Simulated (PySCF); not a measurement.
Nuclear quadrupole coupling in 1,1-difluoro-2-chlorocyclopropane

1,1-difluoro-2-chlorocyclopropane, C3H3ClF2.
Z-matrix (Å and degrees, PBE0-D3(BJ)/def2-SVP geometry), rows numbered from 1:
```
F 
C   1  1.3357
F   2  1.3295  1  110.44
C   2  1.4788  1  119.55  3  -144.70
C   2  1.4835  1  118.35  3   143.23
Cl  5  1.7456  2  120.10  4   109.06
H   4  1.0930  2  118.94  5   106.41
H   4  1.0930  2  116.25  5  -106.65
H   5  1.0933  2  116.83  4  -107.14
```

Field gradients from the PBE0/pcSseg-1 density (PySCF, non-relativistic), principal values in atomic units, ordered |Vxx| ≤ |Vyy| ≤ |Vzz|:

| atom | Vxx | Vyy | Vzz |
| --- | --- | --- | --- |
| Cl6 | -2.0885 | -2.1169 | 4.2054 |

**Question.** Find the asymmetry η = (Vxx − Vyy)/Vzz and the couplings χ = eQV/h (234.96 MHz × Q in barn × V in au), with Q(35Cl) = −0.0817 b.

**Answer.** 
```
atom     environment  nucleus     η  χzz (MHz)  χxx (MHz)  χyy (MHz)
 Cl6  alkyl chlorine     35Cl  0.01     -80.73      40.09      40.64
```

The gradient is axial or nearly so (η below 0.05) at Cl6. The tensor is traceless: Vxx + Vyy + Vzz = 0.

**Question.** What is Vzz at Cl6 in SI units (1 au = 9.71736 × 10²¹ V/m²)?

**Answer.** 4.2054 au = 40.866 × 10²¹ V/m².

**Question.** And the gradient at the other heavy atoms, for which no coupling is worked out here?

**Answer.** 
| atom | environment | Vzz (au) | η |
| --- | --- | --- | --- |
| F1 | fluorine of a CF2 group | 2.993 | 0.10 |
| C2 | CF2 carbon | -0.607 | 0.48 |
| F3 | fluorine of a CF2 group | 3.022 | 0.09 |
| C4 | three-membered-ring carbon | 0.202 | 0.04 |
| C5 | sp3 C–Cl carbon | 0.440 | 0.52 |

Were the hydrogens deuterons (Q(2H) = 0.00286 b), χzz would run from 199 kHz (H9) to 204 kHz (H7).

Isolated species at its PBE0-D3(BJ)/def2-SVP geometry, gas phase. The small basis limits the accuracy of the gradients.

Timing: the PBE0/pcSseg-1 NMR shielding run behind this (9 atoms in its input) took 15 s of wall time on one thread (processor not recorded).
